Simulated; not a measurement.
Input file for the program: R-PBE0/def2-TZVPPD on CH5N (SMILES CN) with ghost functions, monomers drawn apart or pushed together. Files ending in .json are basis or fitting sets from the Basis Set Exchange.

Input:
```yaml
crystal:
  periodic: [false, false, false]
  atoms:
    - {symbol: C, position_ang: [-0.16889844, 0.76811222, 4.51986098]}
    - {symbol: N, position_ang: [0.06597554, -0.66627445, 4.36427204]}
    - {symbol: H, position_ang: [0.21851983, 1.09354072, 5.48665006]}
    - {symbol: H, position_ang: [-1.24356975, 0.95773170, 4.52248288]}
    - {symbol: H, position_ang: [0.28227851, 1.40127271, 3.74368988]}
    - {symbol: H, position_ang: [1.05802187, -0.87046449, 4.37183244]}
    - {symbol: H, position_ang: [-0.29314238, -0.99158729, 3.47515231]}
basis:
  gaussian:
    orbitals: def2-TZVPPD.json
    ghost_atoms:
      - {symbol: C, position_ang: [-0.00543151, -0.04465795, -0.38546212]}
      - {symbol: H, position_ang: [0.10063666, 0.34509718, -1.39671866]}
      - {symbol: H, position_ang: [-0.25792949, -1.10336403, -0.43294956]}
      - {symbol: H, position_ang: [0.93168140, 0.08321853, 0.15411926]}
      - {symbol: H, position_ang: [-0.79695280, 0.49801530, 0.12965853]}
hamiltonian:
  xc: {name: PBE0}
scf: {lower_state_search: off}
```

**Question.** What total energy does the run end on?

**Answer.** -95.7812 hartree.
